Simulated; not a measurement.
The gradient vanishes at this geometry of S4.

```xyz
4

S      0.0000     0.0000    -3.0432
S      0.0000     0.0000    -1.1379
S      0.0000     0.0000     1.1379
S      0.0000     0.0000     3.0432
```
Charge 0, spin multiplicity 1.

Question: A frequency calculation with B3LYP (VWN5)-D3(BJ)/def2-TZVP, restricted as run follows. What does it show?

Answer: Saddle of order 2, 101i, 101i cm⁻¹. Modes (cm⁻¹): 101i, 101i, 224, 296, 296, 682 (the lowest ones). The lowest imaginary mode moves mainly S1, S2, S3, S4. Stepping along it and relaxing lowers the energy by 36.4 kcal/mol: the network is kept, and the end is a cis-bent chain S–S–S–S, SMILES S=[S][S]=S (that point against this one: S–S 1.91/2.12 against 1.91/2.28 Å; sorted bond angles differing by up to 73°), and the point group is then C2v (minimum). The finite-difference Hessian keeps the D3 coordination weights fixed. The multiplicity was held at 1; other spin states were not compared, and one may lie lower.
